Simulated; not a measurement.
`N=C1CCO1`. Charge 0, multiplicity 1.

```xyz
10

N    -0.3717    1.8548   -0.9265
C    -0.2310    0.7792   -0.3110
C     0.6909   -0.4043   -0.4315
C    -0.1021   -0.9321    0.7648
O    -0.9176    0.2695    0.7642
H    -1.1279    2.4149   -0.5365
H     0.5885   -0.9608   -1.3619
H     1.7404   -0.1761   -0.2514
H     0.4452   -1.0287    1.7031
H    -0.7148   -1.8164    0.5865
```

**Question.** What are the harmonic wavenumbers in cm⁻¹ at PBE0-D4/def2-TZVP (finite differences of forces, unscaled)? (Best estimate.)

**Answer.** Computed: 162, 456, 494, 747, 793, 862, 920, 984, 1019, 1046, 1065, 1165, 1205, 1226, 1250, 1371, 1457, 1518, 1844, 3086, 3113, 3142, 3171, 3513.

**Question.** Is this a minimum?

**Answer.** Yes, all 24 modes are real.

**Question.** Give the ideal-gas thermochemistry at 298.15 K and 1 bar (rigid rotor, harmonic oscillator; point group Cs, symmetry number 1).

**Answer.** Zero-point energy 213.0 kJ/mol; H(298) − E = 227.1 kJ/mol; entropy 287.4 J/(mol·K), of which translation 162.0, rotation 103.3, vibration 22.1; G(298) − E = 141.5 kJ/mol.

**Question.** Rotational constants (cm⁻¹)?

**Answer.** 0.4109, 0.1734, 0.1279.

Wall times of runs on this molecule (10 atoms): PBE0-D4/def2-TZVP relaxation, 30 s; PBE0-D4/def2-TZVP vibrational analysis, 3.1 min. They ran on 2 threads of Arm Neoverse V1. The hosts were shared, and the program was a development build.
